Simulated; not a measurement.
in.yaml

```yaml
crystal:
  periodic: [false, false, false]
  atoms:
    - {symbol: P, position_ang: [0.000000, 0.000000, 0.000000]}
    - {symbol: As, position_ang: [0.000000, 0.000000, 2.182000]}
basis:
  gaussian: {orbitals: cc-pVDZ}
magnetization: {spin_polarized: false}
correlation: {method: ccsdtq, electrons: outside_noble_gas}
```

```sh
$ dft run in.yaml --threads 1 --pin off --events-out ev --progress --plain --max-ram 2393MiB
```

Log:

```
853 factors; integrals over basis functions are off by at most 1.3e-7 eV
mean field evaluation 1: about -70065.5958 eV, gradient 6.0e0 eV
mean field evaluation 2: about -70065.7455 eV, gradient 6.5e0 eV
mean field evaluation 4: about -70065.9715 eV, gradient 1.9e0 eV
mean field evaluation 8: about -70065.9903 eV, gradient 3.8e-4 eV
mean field evaluation 16: about -70065.7832 eV, gradient 1.6e0 eV
mean field -70065.99029099 eV, -2574.8776507597 hartree, gradient 4.7e-6 eV, S^2 0.000000; 0 other end points of the search recorded, 0 dependent functions left out; unrestricted orbitals would lower it
mean field evaluation 32: about -70066.9482 eV, gradient 7.5e-1 eV
mean field evaluation 64: about -70066.4813 eV, gradient 1.0e-1 eV
mean field evaluation 96: about -70060.8193 eV, gradient 1.5e1 eV
unrestricted determinant -70067.11732968 eV, -2574.9190686677 hartree, S^2 1.3735
19 core orbitals not correlated: weight in the atoms' cores, before any rotation towards them, 1.000 or more for the frozen orbitals, at most 0.000 for the correlated occupied ones
reference -70065.99029099 eV, -2574.8776507597 hartree; 5, 5 occupied and 21, 21 virtual orbitals, 853 factors
second order -6.55874079 eV of doubles, -0.00000000 eV of singles
cycle   1  -6.27974643 eV  change    2.8e-1 eV  update   1.6e-1
cycle   2  -6.86342713 eV  change   -5.8e-1 eV  update   1.1e-1
cycle   3  -7.26299901 eV  change   -4.0e-1 eV  update   4.0e-2
cycle   4  -7.29539481 eV  change   -3.2e-2 eV  update   2.0e-2
cycle   5  -7.34677430 eV  change   -5.1e-2 eV  update   1.2e-2
cycle   6  -7.34233362 eV  change    4.4e-3 eV  update   5.1e-3
cycle   7  -7.33968189 eV  change    2.7e-3 eV  update   2.6e-3
cycle   8  -7.34241405 eV  change   -2.7e-3 eV  update   9.6e-4
cycle   9  -7.34310648 eV  change   -6.9e-4 eV  update   4.1e-4
cycle  10  -7.34295131 eV  change    1.6e-4 eV  update   1.9e-4
cycle  11  -7.34264228 eV  change    3.1e-4 eV  update   7.7e-5
cycle  12  -7.34273000 eV  change   -8.8e-5 eV  update   3.6e-5
cycle  13  -7.34274791 eV  change   -1.8e-5 eV  update   1.5e-5
cycle  14  -7.34274483 eV  change    3.1e-6 eV  update   7.7e-6
cycle  15  -7.34273503 eV  change    9.8e-6 eV  update   4.6e-6
cycle  16  -7.34274195 eV  change   -6.9e-6 eV  update   2.2e-6
cycle  17  -7.34273941 eV  change    2.5e-6 eV  update   7.8e-7
cycle  18  -7.34274030 eV  change   -8.9e-7 eV  update   3.0e-7
cycle  19  -7.34274090 eV  change   -6.0e-7 eV  update   1.2e-7
Total energy: -70073.33303189 eV, -2575.1474915107 hartree
```

Ran on 1 thread of AMD EPYC 7B13, shared host: 48 s wall, 0.44 GiB peak host memory.
